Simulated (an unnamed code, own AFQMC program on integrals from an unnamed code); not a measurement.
## C$_{2}$H$_{7}$AlFNS, singlet: AFQMC among the cluster methods

```xyz
13

C    -1.0386   -1.3549   -0.1507
N    -0.0578   -0.3084    0.0141
C     1.2392   -0.7859    0.4266
Al   -0.4133    1.4017   -0.2601
F    -1.9438    1.8496   -0.7405
S     1.1030    2.9397    0.0161
H    -0.7287   -2.0934   -0.9162
H    -2.0075   -0.9378   -0.4649
H    -1.2054   -1.9146    0.7907
H     1.9537    0.0455    0.5378
H     1.6714   -1.4946   -0.3071
H     1.1950   -1.3133    1.4000
H     0.2531    3.9319   -0.3310
```

Basis def2-SVP. Only valence electrons are correlated. Integrals, coupled cluster, full CI and functionals: unnamed code; the random walks run on the same integrals in our own AFQMC program. The CISD trial takes its coefficients from CCSD amplitudes. Released means that phaseless walkers are propagated on without the constraint, phases kept. Uncertainties: one standard error, sampling alone.

Determinant: RHF, the one that the program's search chose, which needn't be the lowest solution. The geometry is a PBE0/def2-SVP stationary point of this or a neighbouring charge and spin state.

No full CI on the walks' own integrals is used here. The released AFQMC energy serves as the reference, which it does only where one determinant dominates, the energy is flat over the last release times and near the phaseless one (40 meV or 2 meV an electron, half that with transition metals). On small molecules, where full CI could be run and the noise was under 10 meV, such values lay within 10 meV of it in 19 cases of 20, a flattering rate, since the rule was set on those same cases; what remains of the bias isn't in the error bar.

Cautions: the released value is read at 0.63 1/Eh with a noise of 22 meV, more than in the cases checked, later times being too noisy (meV from the phaseless value at times in 1/Eh: -9 ± 22 at 0.21, 3 ± 21 at 0.42, 4 ± 22 at 0.63, -81 ± 37 at 0.90).

* T1 diagnostic: 0.0117
* weight of the determinant in the CISD state: 0.754
* size of the correlated space: 36 electrons in 113 orbitals

Reference: AFQMC with the constraint released, correlation energy -24.922 ± 0.022 eV.

```
        level  E − E(reference) (kJ/mol)  share of correlation (%)
           HF               2404.6 ± 2.1                      0.00
          MP2                220.6 ± 2.1                     90.83
         CCSD                 68.0 ± 2.1                     97.17
      CCSD(T)                  8.8 ± 2.1                     99.64
ph-AFQMC/CISD                 -0.4 ± 2.5                    100.02
```

Released energies are given only where the last usable release times agree within the noise; a slower fall can still hide under it.

Wall time of the runs with 13 atoms in the input: CCSD(T)/def2-SVP in the unnamed code, 4.2 s on one NVIDIA H100 GPU, with one thread of AMD EPYC 7R13 (Zen 3). The hosts and some GPUs were shared, so the times are rough. The unnamed code was a development build.
